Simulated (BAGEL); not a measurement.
# HF/3-21G (density fitting with qzvpp-jkfit) run of AlBH4O (SMILES B[O][AlH2])

What is the vertical singlet–triplet gap of AlBH4O at HF/3-21G (density fitting with qzvpp-jkfit)? 

The calculation is run with BAGEL 1.2.2.

4 further runs of the same task are left out: 3 that didn't finish, 1 set aside as unsound or not needed. Runs told in other sessions of the task aren't counted.

## Step 1: Starting point

AlBH4O has 7 atoms, charge 0, and is taken as a singlet. As SMILES, `B[O][AlH2]`. Geometry: a GFN2-xTB relaxation, a rough one for these elements and not checked as a minimum.

Bond lengths: B1–O2 1.337 Å, O2–Al3 1.663 Å, B1–H4 1.177 Å, B1–H5 1.177 Å, Al3–H6 1.534 Å, Al3–H7 1.534 Å. Angles: B1–O2–Al3 179.9°, O2–B1–H4 119.6°, O2–B1–H5 119.5°, O2–Al3–H6 118.9°, O2–Al3–H7 118.9°, H4–B1–H5 120.9°, H6–Al3–H7 122.3°.

## Step 2: The energy at HF/3-21G (density fitting with qzvpp-jkfit)

Contents of input.json:

```json
{ "bagel" : [

{
  "title" : "molecule",
  "basis" : "3-21g",
  "df_basis" : "qzvpp-jkfit",
  "angstrom" : true,
  "geometry" : [
    { "atom" : "B", "xyz" : [   -1.239790,    0.460500,   -0.755050 ] },
    { "atom" : "O", "xyz" : [   -0.151010,    0.055000,   -0.092790 ] },
    { "atom" : "Al", "xyz" : [    1.203290,   -0.447170,    0.732080 ] },
    { "atom" : "H", "xyz" : [   -1.722060,   -0.243360,   -1.565440 ] },
    { "atom" : "H", "xyz" : [   -1.702020,    1.516540,   -0.519180 ] },
    { "atom" : "H", "xyz" : [    1.819640,    0.486770,    1.781480 ] },
    { "atom" : "H", "xyz" : [    1.791950,   -1.828280,    0.418900 ] }
  ]
},
{ "title" : "hf" },
{ "title" : "print", "file" : "orbitals.molden", "orbitals" : true }

]}
```

Command:

```
BAGEL_NUM_THREADS=1 BAGEL input.json > input.out
```

Standard output:

```text
* using 1 threads per process

  ===============================================================
  ===============================================================

  *** Geometry ***

  { "atom" : "B", "xyz" : [     -2.342864,      0.870219,     -1.426838 ] },
  { "atom" : "O", "xyz" : [     -0.285368,      0.103935,     -0.175348 ] },
  { "atom" : "Al", "xyz" : [      2.273889,     -0.845029,      1.383431 ] },
  { "atom" : "H", "xyz" : [     -3.254222,     -0.459884,     -2.958253 ] },
  { "atom" : "H", "xyz" : [     -3.216352,      2.865845,     -0.981108 ] },
  { "atom" : "H", "xyz" : [      3.438621,      0.919862,      3.366509 ] },
  { "atom" : "H", "xyz" : [      3.386295,     -3.454948,      0.791606 ] },

  Number of auxiliary basis functions:      352

  Since a DF basis is specified, we compute 2- and 3-index integrals:
    o Being stored without compression. Storage requirement is 0.004 GB

  Number of basis functions:       39
  Number of electrons      :       30

    * METHOD: MOLECULE                             0.08

  *** RHF ***

  === Nuclear Repulsion ===
    86.7543109197

      * DIIS with orbital gradients will be used.

  === RHF iteration (3-21g) ===
      0       -341.85611147          0.03404212           0.01
      1       -341.93013077          0.02394810           0.01
      2       -341.98077747          0.00187581           0.01
      3       -341.98153240          0.00019751           0.01
      4       -341.98154165          0.00003169           0.01
      5       -341.98154200          0.00000978           0.01
      6       -341.98154203          0.00000148           0.01
      7       -341.98154204          0.00000026           0.01
      8       -341.98154204          0.00000006           0.01
      9       -341.98154204          0.00000002           0.01
     10       -341.98154204          0.00000001           0.01
    * SCF iteration converged.

    * Permanent dipole moment:
           (   -0.360044,     0.133311,    -0.217463) a.u.

    * METHOD: HF                                   0.19

    * METHOD: PRINT                                0.00

  ===============================================================
```

Run time: 0.4 s. Hardware: 1 thread of Arm Neoverse V1, shared host.

## Step 3: The triplet at the same level

Contents of hf.json:

```json
{ "bagel": [

{
  "title": "molecule",
  "basis": "3-21g",
  "df_basis": "qzvpp-jkfit",
  "angstrom": "true",
  "geometry": [
    { "atom": "B", "xyz": [      -1.239790,       0.460500,      -0.755050 ] },
    { "atom": "O", "xyz": [      -0.151010,       0.055000,      -0.092790 ] },
    { "atom": "Al", "xyz": [       1.203290,      -0.447170,       0.732080 ] },
    { "atom": "H", "xyz": [      -1.722060,      -0.243360,      -1.565440 ] },
    { "atom": "H", "xyz": [      -1.702020,       1.516540,      -0.519180 ] },
    { "atom": "H", "xyz": [       1.819640,       0.486770,       1.781480 ] },
    { "atom": "H", "xyz": [       1.791950,      -1.828280,       0.418900 ] }
  ]
},

{
  "title": "uhf",
  "nopen": 2
},

{
  "title": "print",
  "file": "orbitals.molden",
  "orbitals": "true"
}

]}
```

Command:

```
BAGEL_NUM_THREADS=1 BAGEL hf.json > hf.out
```

Standard output:

```text
* using 1 threads per process

  ===============================================================
  ===============================================================

  *** Geometry ***

  { "atom" : "B", "xyz" : [     -2.342864,      0.870219,     -1.426838 ] },
  { "atom" : "O", "xyz" : [     -0.285368,      0.103935,     -0.175348 ] },
  { "atom" : "Al", "xyz" : [      2.273889,     -0.845029,      1.383431 ] },
  { "atom" : "H", "xyz" : [     -3.254222,     -0.459884,     -2.958253 ] },
  { "atom" : "H", "xyz" : [     -3.216352,      2.865845,     -0.981108 ] },
  { "atom" : "H", "xyz" : [      3.438621,      0.919862,      3.366509 ] },
  { "atom" : "H", "xyz" : [      3.386295,     -3.454948,      0.791606 ] },

  Number of auxiliary basis functions:      352

  Since a DF basis is specified, we compute 2- and 3-index integrals:
    o Being stored without compression. Storage requirement is 0.004 GB

  Number of basis functions:       39
  Number of electrons      :       30

    * METHOD: MOLECULE                             0.08

  *** Open-shell HF ***

  === Nuclear Repulsion ===
    86.7543109197

      * DIIS with orbital gradients will be used.

  === UHF iteration (3-21g) ===
      0       -341.60768084          0.06692319           0.02
      1       -341.67167441          0.06266131           0.02
      2       -341.70775216          0.04832599           0.02
      3       -341.76350634          0.00537805           0.02
      4       -341.77045545          0.00468903           0.02
      5       -341.78013729          0.00246565           0.02
      6       -341.78414635          0.00190334           0.02
      7       -341.78424569          0.00091923           0.02
      8       -341.78466500          0.00050160           0.02
      9       -341.78478868          0.00015898           0.02
     10       -341.78484527          0.00004919           0.02
     11       -341.78484639          0.00001392           0.02
     12       -341.78484772          0.00000904           0.02
     13       -341.78484824          0.00000504           0.02
     14       -341.78484829          0.00000300           0.02
     15       -341.78484829          0.00000079           0.02
     16       -341.78484829          0.00000061           0.02
     17       -341.78484829          0.00000052           0.02
     18       -341.78484829          0.00000042           0.02
     19       -341.78484829          0.00000028           0.02
     20       -341.78484829          0.00000016           0.02
     21       -341.78484829          0.00000004           0.02
     22       -341.78484829          0.00000003           0.02
     23       -341.78484829          0.00000003           0.02
     24       -341.78484829          0.00000003           0.02
     25       -341.78484829          0.00000003           0.02
     26       -341.78484829          0.00000002           0.02
     27       -341.78484829          0.00000002           0.02
     28       -341.78484829          0.00000002           0.02
     29       -341.78484829          0.00000002           0.02
     30       -341.78484829          0.00000002           0.02
     31       -341.78484829          0.00000002           0.02
     32       -341.78484829          0.00000001           0.02
    * SCF iteration converged.

    * S^2 (UHF) is 2.0175

    * Permanent dipole moment:
           (    1.955188,    -0.724136,     1.188096) a.u.

    * METHOD: UHF                                  0.80

    * METHOD: PRINT                                0.00

  ===============================================================
```

Wall time 1 s (1 thread of Arm Neoverse V1, shared host).

## Step 4: Summary of results

At HF/3-21G (density fitting with qzvpp-jkfit):

| quantity | value |
| --- | --- |
| singlet: total energy | -341.98154 Eh |
| singlet: dipole moment | 1.12 D |
| singlet: HOMO energy | -10.86 eV |
| singlet: LUMO energy | 1.38 eV |
| singlet: HOMO–LUMO gap | 12.24 eV |
| triplet: total energy | -341.78485 Eh |
| triplet: dipole moment | 6.10 D |
| triplet: ⟨S²⟩ | 2.018 |
| vertical energy of the triplet above the singlet | 5.352 eV |

In words: At this shape the triplet lies 5.35 eV (516 kJ/mol) above the singlet.
